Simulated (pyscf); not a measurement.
Thermochemistry of product channels of H₃C–Zn–CH₃ on the singlet surface, in kcal/mol, from CCSD(T)/def2-TZVPP + ΔMP2(QZVPP) energies (ideal gas, 1 atm, RRHO with modes under 100 cm⁻¹ raised to 100, one conformer, R ln 2 for chiral ones without a mode under 150 cm⁻¹). Structures and frequencies: ωB97X-D3(BJ)/def2-SVP in PySCF. Correlated levels are frozen-core, on RHF or UHF. ΔMP2 is the change of the MP2 total energy from the triple- to the quadruple-zeta basis.

```tsv
products	ΔE	ΔH(298 K)	ΔG(900 K)	ΔG(1200 K)
H₃C–CH₂–ZnH	+13.0	+12.4	+12.7	+13.0
H₃C–CH₃ + Zn [singlet]	+1.4	+4.0	-14.4	-19.9
```

These are energies of the channels, which say nothing of barriers. The structure of H₃C–Zn–CH₃ keeps one small imaginary mode (15i cm⁻¹), the almost free rotation of its methyl groups against each other. It is counted as a vibration at 100 cm⁻¹, which makes the free energies at high temperature rougher. The CCSD(T) − MP2 part came from the unnamed code, without density fitting, on the same reference. The frozen core leaves the outer d or s,p core shells of the metals and heavy elements correlated in the MP2 and CC values, and def2-TZVPP describes them poorly, which can shift differences by a few kcal/mol. Elements up to Kr have no core potential and no relativistic terms here.
